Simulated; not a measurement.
CnHm: r2SCAN-D4/def2-TZVP single points on relaxed structures, gas phase. Each cluster is the lowest isomer that a short search found in that spin, judged at the geometry's level, and lower ones may exist. HOMO and LUMO are taken over both spins. Binding counts from free atoms in the multiplicity of their measured ground term, without zero-point energy. Singlets are spin-restricted. The spins of the ions were chosen, not always searched. A dash marks a value that wasn't run or was left out as unsound. The structures are stationary points that may keep the symmetry of their start. Remarks come from the PBE and PBE0 runs and from stability tests at other levels; not every state was tested.

```tsv
species	atoms	state	geometry	HOMO (eV)	LUMO (eV)	gap (eV)	vertical IE (eV)	binding per atom (eV)	lowest of the spins relaxed	point group (within 0.1 Å)	remarks
C2H2	4	singlet	PBE-D4/def2-TZVP	-7.36	0.10	7.46	11.20	4.36	singlet, of singlet/triplet/quintet	D∞h	–
C3H2	5	singlet	r2SCAN-D4/def2-TZVP	-5.65	-1.77	3.89	9.22	4.49	singlet, of singlet/triplet/quintet	C2v	–
C3H5	8	doublet; oxidised ion singlet	PBE0-D4/def2-TZVP	-5.12	-2.51	2.61	–	4.19	–	C2v	restricted SCF unstable in HF (+1 singlet)
C6H4	10	singlet	B3LYP-D4/def2-SVP	-5.82	-1.76	4.06	8.64	5.03	singlet, of singlet/triplet/quintet	C2v	–
```

Estimate the rows for C2H4 (singlet, r2SCAN-D4/def2-TZVP geometry); C6H11 (doublet, PBE0-D4/def2-SVP geometry).


| species | atoms | state | geometry | HOMO (eV) | LUMO (eV) | gap (eV) | vertical IE (eV) | binding per atom (eV) | lowest of the spins relaxed | point group (within 0.1 Å) |
| --- | --- | --- | --- | --- | --- | --- | --- | --- | --- | --- |
| C2H4 | 6 | singlet | r2SCAN-D4/def2-TZVP | -6.96 | -0.67 | 6.29 | 10.50 | 4.06 | – | D2h |
| C6H11 | 17 | doublet | PBE0-D4/def2-SVP | -4.47 | -1.44 | 3.04 | – | 4.25 | – | Cs |

The gap (eV) runs from 2.61 (C3H5) to 7.46 (C2H2). It alternates from one size to the next. The vertical IE (eV) runs from 8.64 (C6H4) to 11.20 (C2H2). It alternates from one size to the next. The binding per atom (eV) runs from 4.06 (C2H4) to 5.03 (C6H4). It doesn't follow size steadily.

Wall-clock times, where recorded: r2SCAN-D4/def2-TZVP single point (17 runs, 4 to 17 atoms), 0.35 to 12 s each on 2 to 4 threads; PBE-D4/def2-TZVP relaxation (4 atoms), 1.1 s on 4 threads; r2SCAN-D4/def2-TZVP relaxation (2 runs, 5 to 6 atoms), 1.6 to 2.1 s each on 4 threads; PBE0-D4/def2-TZVP single point (6 runs, 4 to 17 atoms), 0.3 to 11 s each on 2 to 4 threads; PBE0-D4/def2-TZVP relaxation (8 atoms), 8 s on 2 threads; B3LYP-D4/def2-SVP relaxation (10 atoms), 17 s on 4 threads; PBE0-D4/def2-SVP relaxation (17 atoms), 39 s on 4 threads. They ran on various AMD EPYC, Arm Neoverse and Intel Xeon processors. This isn't a like-for-like benchmark. The hosts were shared, and the program was a development build.
